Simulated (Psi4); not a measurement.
**triplet CH3NO: levels of theory compared**

Aim: a comparison of 3 runs (UBLYP/def2-TZVP, UPBE/def2-TZVP, USVWN5/def2-TZVP) of triplet CH3NO. 

The calculation is run with Psi4 1.11.

## (1) The system as given

The species is CH3NO (6 atoms), meant as a triplet with charge 0. SMILES of the parent species: `C=NO`. The coordinates come from a PBE0-D4/def2-TZVP relaxation. That shape belongs to the parent species and isn't relaxed for this state.

Bond lengths: C1–N2 1.263 Å, N2–O3 1.378 Å, C1–H4 1.083 Å, C1–H5 1.089 Å, O3–H6 0.961 Å. Angles: C1–N2–O3 112.0°, N2–C1–H4 116.5°, N2–C1–H5 122.7°, N2–O3–H6 103.2°, H4–C1–H5 120.7°.

## (2) The energy at UBLYP/def2-TZVP (run 1)

Input file ch3no.xyz:

```xyz
6
CH3NO
C     -0.641460     0.275060    -0.529500
N     -0.060370    -0.588400     0.185960
O      1.092090    -0.094130     0.757850
H     -1.557810    -0.036720    -1.015390
H     -0.256650     1.285210    -0.662960
H      1.424190    -0.841030     1.264030
```

Input file run.py:

```python
import psi4

psi4.set_memory(1600000000)
psi4.set_num_threads(1)
psi4.core.set_output_file('output.dat', False)

with open('ch3no.xyz') as f:
    atoms = ''.join(f.readlines()[2:])
geom = psi4.geometry('0 3\n' + atoms + 'symmetry c1')

options = {'basis': 'def2-TZVP', 'reference': 'uks', 'puream': True, 'e_convergence': 1e-09, 'd_convergence': 1e-08, 'scf_type': 'pk', 'dft_radial_points': 99, 'dft_spherical_points': 590, 'maxiter': 100}
psi4.set_options(options)

result, w = psi4.energy("BLYP", molecule=geom, return_wfn=True)
print(f'BLYP energy: {result:.10f} Eh')
```

Command:

```
python run.py
```

output.dat:

```text
[...]
  Running in c1 symmetry.
[...]
  Nuclear repulsion =   71.337756124117377
[...]
  Multiplicity = 3
[...]
  Nalpha       = 13
  Nbeta        = 11
[...]
    Number of basis functions: 111
[...]
   @UKS iter   1:  -169.27280931225528    1.34168e-01   8.24539e-03 DIIS/ADIIS
[...]
   @UKS iter  15:  -169.68824961785955   -1.05160e-12   3.91383e-09 DIIS
[...]
   @S^2 Observed:                2.005587280E+00
[...]
    Orbital Energies [Eh]
    ---------------------
    Alpha Occupied:
       1A    -18.878645     2A    -14.041840     3A     -9.927510
       4A     -1.043682     5A     -0.814006     6A     -0.570368
       7A     -0.492715     8A     -0.437151     9A     -0.416840
      10A     -0.379106    11A     -0.281266    12A     -0.246353
      13A     -0.077910
    Alpha Virtual:
      14A     -0.009371    15A      0.056002    16A      0.066551
      17A      0.108581    18A      0.147047    19A      0.187961
      20A      0.191912    21A      0.277017    22A      0.291038
      23A      0.348007    24A      0.349994    25A      0.394690
[...]
  @UKS Final Energy:  -169.68824961785955
   => Energetics <=
    Nuclear Repulsion Energy =             71.3377561241173765
    One-Electron Energy =                -371.5895886904536951
    Two-Electron Energy =                 152.5581093684639882
    DFT Exchange-Correlation Energy =     -21.9945264199872383
    Empirical Dispersion Energy =           0.0000000000000000
    VV10 Nonlocal Energy =                  0.0000000000000000
    Total Energy =                       -169.6882496178595545
[...]
 Multipole Moments:
 ------------------------------------------------------------------------------------
     Multipole            Electronic (a.u.)      Nuclear  (a.u.)        Total (a.u.)
 ------------------------------------------------------------------------------------
 L = 1.  Multiply by 2.5417464519 to convert [e a0] to [Debye]
 Dipole X            :          1.3135108           -0.8937618            0.4197490
 Dipole Y            :         -0.8659030            0.7604033           -0.1054997
 Dipole Z            :          1.2004328           -0.8825308            0.3179020
 Magnitude           :                                                    0.5370112
[...]
```

On the terminal:

```text
BLYP energy: -169.6882496179 Eh
```

Wall time 29 s (1 thread of Intel Xeon Platinum 8488C (Sapphire Rapids), shared host); peak memory 0.63 GiB.

## (3) The energy at UPBE/def2-TZVP (run 2)

Input file ch3no.dat:

```
memory 1600 MB

molecule geom {
  0 3
  C     -0.641460     0.275060    -0.529500
  N     -0.060370    -0.588400     0.185960
  O      1.092090    -0.094130     0.757850
  H     -1.557810    -0.036720    -1.015390
  H     -0.256650     1.285210    -0.662960
  H      1.424190    -0.841030     1.264030
  symmetry c1
  no_reorient
  no_com
}

set reference uks
set puream true
set e_convergence 1e-09
set d_convergence 1e-08
set scf_type pk
set dft_radial_points 99
set dft_spherical_points 590
set maxiter 100

result, w = energy("pbe/def2-TZVP", return_wfn=True)
```

Command:

```
psi4 -n 1 ch3no.dat ch3no.out
```

ch3no.out:

```text
[...]
  Running in c1 symmetry.
[...]
  Nuclear repulsion =   71.337756124117377
[...]
  Multiplicity = 3
[...]
  Nalpha       = 13
  Nbeta        = 11
[...]
    Number of basis functions: 111
[...]
   @UKS iter   1:  -169.14720378669139    1.13975e-01   7.91450e-03 DIIS/ADIIS
[...]
   @UKS iter  15:  -169.53533190593237   -1.08002e-12   4.61898e-09 DIIS
[...]
   @S^2 Observed:                2.005893805E+00
[...]
    Orbital Energies [Eh]
    ---------------------
    Alpha Occupied:
       1A    -18.855131     2A    -14.020909     3A     -9.904057
       4A     -1.051813     5A     -0.822158     6A     -0.576883
       7A     -0.497713     8A     -0.441652     9A     -0.422359
      10A     -0.382385    11A     -0.286871    12A     -0.248885
      13A     -0.082909
    Alpha Virtual:
      14A     -0.005558    15A      0.055095    16A      0.067554
      17A      0.108653    18A      0.146686    19A      0.187023
      20A      0.190507    21A      0.278047    22A      0.292798
      23A      0.349246    24A      0.352250    25A      0.394057
[...]
  @UKS Final Energy:  -169.53533190593237
   => Energetics <=
    Nuclear Repulsion Energy =             71.3377561241173765
    One-Electron Energy =                -371.5547141428436362
    Two-Electron Energy =                 152.5074035736076894
    DFT Exchange-Correlation Energy =     -21.8257774608137964
    Empirical Dispersion Energy =           0.0000000000000000
    VV10 Nonlocal Energy =                  0.0000000000000000
    Total Energy =                       -169.5353319059323667
[...]
 Multipole Moments:
 ------------------------------------------------------------------------------------
     Multipole            Electronic (a.u.)      Nuclear  (a.u.)        Total (a.u.)
 ------------------------------------------------------------------------------------
 L = 1.  Multiply by 2.5417464519 to convert [e a0] to [Debye]
 Dipole X            :         -7.2806961            7.7008229            0.4201269
 Dipole Y            :          5.2157371           -5.3177271           -0.1019900
 Dipole Z            :         -6.8135104            7.1303146            0.3168042
 Magnitude           :                                                    0.5359790
[...]
```

It took 31 s on 1 thread of Intel Xeon Platinum 8488C (Sapphire Rapids), shared host; peak memory 0.63 GiB.

## (4) The energy at USVWN5/def2-TZVP (run 3)

Input file calc.py:

```python
import psi4

psi4.set_memory('1600 MB')
psi4.set_num_threads(1)
psi4.set_output_file('psi4.out', False)

mol = psi4.geometry("""
0 3
C     -0.641460     0.275060    -0.529500
N     -0.060370    -0.588400     0.185960
O      1.092090    -0.094130     0.757850
H     -1.557810    -0.036720    -1.015390
H     -0.256650     1.285210    -0.662960
H      1.424190    -0.841030     1.264030
symmetry c1
no_reorient
no_com
""")

psi4.set_options({
    'basis': 'def2-TZVP',
    'reference': 'uks',
    'puream': True,
    'e_convergence': 1e-09,
    'd_convergence': 1e-08,
    'scf_type': 'pk',
    'dft_radial_points': 99,
    'dft_spherical_points': 590,
    'maxiter': 100,
})

energy_value, wavefunction = psi4.energy('scf', dft_functional={"name": "SVWN5", "x_functionals": {"LDA_X": {}}, "c_functionals": {"LDA_C_VWN": {}}}, return_wfn=True)
psi4.oeprop(wavefunction, 'WIBERG_LOWDIN_INDICES', 'MULLIKEN_CHARGES', 'QUADRUPOLE', title='SCF')
print('E =', round(energy_value, 9))
```

Command:

```
python calc.py
```

psi4.out:

```text
[...]
  Running in c1 symmetry.
[...]
  Nuclear repulsion =   71.337756124117377
[...]
  Multiplicity = 3
[...]
  Nalpha       = 13
  Nbeta        = 11
[...]
    Number of basis functions: 111
[...]
   @UKS iter   1:  -167.96101755969727    1.77350e-01   8.20128e-03 ADIIS/DIIS
[...]
   @UKS iter  15:  -168.37335518154515   -9.37916e-12   6.02854e-09 DIIS
[...]
   @S^2 Observed:                2.003695636E+00
[...]
  @UKS Final Energy:  -168.37335518154515
   => Energetics <=
    Nuclear Repulsion Energy =             71.3377561241173765
    One-Electron Energy =                -371.3978720606520483
    Two-Electron Energy =                 152.2639088810892645
    DFT Exchange-Correlation Energy =     -20.5771481260997682
    Empirical Dispersion Energy =           0.0000000000000000
    VV10 Nonlocal Energy =                  0.0000000000000000
    Total Energy =                       -168.3733551815451506
[...]
 Multipole Moments:
 ------------------------------------------------------------------------------------
     Multipole            Electronic (a.u.)      Nuclear  (a.u.)        Total (a.u.)
 ------------------------------------------------------------------------------------
 L = 1.  Multiply by 2.5417464519 to convert [e a0] to [Debye]
 Dipole X            :         -7.2552949            7.7008229            0.4455280
 Dipole Y            :          5.2188890           -5.3177271           -0.0988381
 Dipole Z            :         -6.7979160            7.1303146            0.3323987
 Magnitude           :                                                    0.5645822
 L = 2.  Multiply by 1.3450342976 to convert [e a0^2] to [Debye ang]
 Quadrupole XX       :        -71.0074824           59.1246215          -11.8828609
 Quadrupole XY       :          9.4545844          -11.0803296           -1.6257452
[...]
  Mulliken Charges: (a.u.)
   Center  Symbol    Alpha    Beta     Spin     Total
       1     C     3.73245  2.67409  1.05835 -0.40654
       2     N     3.88075  3.18807  0.69267 -0.06882
       3     O     4.25947  3.92321  0.33627 -0.18268
       4     H     0.39781  0.43568 -0.03787  0.16651
       5     H     0.41002  0.45024 -0.04022  0.13974
       6     H     0.31951  0.32871 -0.00920  0.35179
   Total alpha = 13.00000, Total beta = 11.00000, Total charge = -0.00000
  Wiberg Bond Indices using Orthogonal Lowdin Orbitals:
[...]
```

On the terminal:

```text
E = -168.373355182
```

It took 22 s on 1 thread of Intel Xeon Platinum 8488C (Sapphire Rapids), shared host; peak memory 0.6 GiB.

## (5) The series

| run | level | energy (Eh) | dipole moment (D) | HOMO energy (eV) | ⟨S²⟩ | wall time |
| --- | --- | --- | --- | --- | --- | --- |
| 1 | UBLYP/def2-TZVP | -169.688250 | 1.36 | -2.12 | 2.006 | 29 s |
| 2 | UPBE/def2-TZVP | -169.535332 | 1.36 | -2.26 | 2.006 | 31 s |
| 3 | USVWN5/def2-TZVP | -168.373355 | 1.44 | -2.25 | 2.004 | 22 s |

## (6) What came out

| quantity | value |
| --- | --- |
| run 3: total energy | -168.37336 Eh |
| run 3: dipole moment | 1.44 D |
| run 3: HOMO energy (highest over α and β) | -2.25 eV |
| run 3: ⟨S²⟩ | 2.004 |

**Reading.** The dipole moment (its size) runs from 1.36 D (UPBE/def2-TZVP) to 1.44 D (USVWN5/def2-TZVP). Totals of different functionals can't be ranked against each other. All runs together took 82 s, the longest 31 s.
